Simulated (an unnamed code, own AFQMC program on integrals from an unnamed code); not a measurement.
# SiH$_{4}$, singlet: AFQMC among the cluster methods

```xyz
5

H    -2.4229    0.0549    0.0000
H    -1.5829    0.0549    0.0000
Si    0.0931    0.0549    0.0000
H     0.7053   -0.8194    1.0900
H     0.7053   -0.8194   -1.0900
```

Basis cc-pVTZ. Noble-gas cores (and the filled d shells of Ga–Kr and In–Xe) are frozen. Integrals, coupled cluster, full CI and functionals: unnamed code; the random walks run on the same integrals in our own AFQMC program. The CISD trial takes its coefficients from CCSD amplitudes. Released means that phaseless walkers are propagated on without the constraint, phases kept. Uncertainties: one standard error, sampling alone.

Determinant: RHF, the one that the program's search chose, which needn't be the lowest solution. The geometry is a point of a scan.

No full CI on the walks' own integrals is used here; CCSDT(Q) serves as the reference and is uncertain by about the last step of the cluster series.

Cautions: higher spins were not checked; restricted determinant unstable towards unrestricted (UHF 179 meV lower, ⟨S²⟩ 0.53); the released energies move by 1.5 errors or more from one time to the next, so no released level is given (meV from the phaseless value at times in 1/Eh: -10 ± 7 at 0.24, -4 ± 4 at 0.51, -9 ± 4 at 0.99, -7.5 ± 2.1 at 1.62, -14 ± 3 at 2.40), though the last usable value meets CCSDT(Q) within the noise.

* T1 diagnostic: 0.0167
* weight of the determinant in the CISD state: 0.879
* size of the correlated space: 8 electrons in 85 orbitals

Reference: CCSDT(Q), correlation energy -5.320 eV.

```
        level  E − E(reference) (kJ/mol)  share of correlation (%)
           HF                      513.3                      0.00
          MP2                      109.5                     78.66
         CCSD                       18.8                     96.33
      CCSD(T)                        3.6                     99.29
        CCSDT                        0.7                     99.87
ph-AFQMC/CISD                  1.1 ± 0.3                     99.79
```

A walk keeps the symmetry of its determinant, which the program's search chose and which needn't be the lowest solution, so a lower state of the same spin and another symmetry isn't excluded.

Wall-clock times with 5 atoms in the input: CCSD(T)/cc-pVTZ in the unnamed code, 4.9 s on one NVIDIA H100 GPU, with one thread; CCSDT(Q)/cc-pVTZ in the unnamed code, 6.5 s on one NVIDIA H100 GPU, with one thread of AMD EPYC 7R13 (Zen 3). The times give a sense of scale, and aren't a controlled comparison. The hosts and some GPUs were shared with other jobs. The unnamed code was a development build.
